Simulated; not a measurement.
How the elastic constant C11 of α-phase Ga moves with the method

No measured elastic constant is used here.

```tsv
level (code)	value (GPa)	cell (Å³/atom)
LDA	74.6	19.59
PBE	___	20.30
PBEsol	82.6	19.59
PBE-D3(BJ)	89.4	19.38
r²SCAN	88.8	19.59
```

Q: Some entries are withheld; supply them.

A: 
- PBE, value (GPa): 75.5

PBE-D3(BJ): the dispersion coefficients are held fixed in the derivatives. Values are at the measured cell; PBE at the level's own equilibrium cell; PBE-D3(BJ) at the level's own relaxed cell. Cutoffs differ between the levels. The program's density-functional and Hartree–Fock values are scalar-relativistic unless marked +SOC, with PAW data made under PBE.
